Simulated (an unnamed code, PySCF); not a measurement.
This unnamed-code input computes a B3LYP/def2-TZVPD energy:

Unnamed-code input:
```yaml
crystal:
  periodic: [false, false, false]
  atoms:
    - {symbol: C, position_ang: [0.63874074, 1.89342072, 0.00195313]}
    - {symbol: C, position_ang: [0.70759502, 0.41078658, -0.00085840]}
    - {symbol: C, position_ang: [-0.67868192, -0.27216770, 0.00012135]}
    - {symbol: C, position_ang: [-0.57821489, -1.79458016, -0.00101925]}
    - {symbol: H, position_ang: [-1.56665414, -2.25771799, 0.00015324]}
    - {symbol: H, position_ang: [0.51105224, 2.44129269, 0.92609949]}
    - {symbol: H, position_ang: [0.56597606, 2.44963775, -0.92296600]}
    - {symbol: H, position_ang: [-0.04027726, -2.15383375, 0.87959394]}
    - {symbol: H, position_ang: [-0.04295922, -2.15268690, -0.88372300]}
    - {symbol: H, position_ang: [1.25830305, 0.06017311, -0.88002076]}
    - {symbol: H, position_ang: [1.25857447, 0.05724931, 0.87754096]}
    - {symbol: H, position_ang: [-1.24137110, 0.06620165, -0.87423145]}
    - {symbol: H, position_ang: [-1.23927780, 0.06492752, 0.87637274]}
basis:
  gaussian:
    orbitals: def2-TZVPD
hamiltonian:
  xc: {name: B3LYP}
magnetization: {spin_polarized: true, initial_magnetization: 1}
output: {forces: true}
```

Problem. Write an input for the same energy in PySCF and say what it gives.

Solution. 
```python
from pyscf import gto, scf, dft

mol = gto.M(
    atom='''
    C     0.63874074    1.89342072    0.00195313
    C     0.70759502    0.41078658   -0.00085840
    C    -0.67868192   -0.27216770    0.00012135
    C    -0.57821489   -1.79458016   -0.00101925
    H    -1.56665414   -2.25771799    0.00015324
    H     0.51105224    2.44129269    0.92609949
    H     0.56597606    2.44963775   -0.92296600
    H    -0.04027726   -2.15383375    0.87959394
    H    -0.04295922   -2.15268690   -0.88372300
    H     1.25830305    0.06017311   -0.88002076
    H     1.25857447    0.05724931    0.87754096
    H    -1.24137110    0.06620165   -0.87423145
    H    -1.23927780    0.06492752    0.87637274
    ''',
    basis='def2-tzvpd',
    charge=0,
    spin=1,
    verbose=4,
)

mf = dft.UKS(mol, xc='b3lyp').density_fit(auxbasis='def2-universal-jkfit')
mf.grids.level = 3
mf.conv_tol = 1e-9
mf.max_cycle = 100
mf.max_memory = 1500
mf.kernel()
if not mf.converged:
    mf = mf.newton()
    mf.kernel(mf.make_rdm1())
for _ in range(2):
    mo, _, stable, _ = mf.stability(return_status=True)
    if stable:
        break
    mf.kernel(mf.make_rdm1(mo, mf.mo_occ))
mf.analyze()
```
It gives -157.84915 Eh, and the unnamed code -157.84904 Eh, a difference of 0.11 mEh, from the treatment of integrals and grids.

It need not be the lowest isomer of its formula.
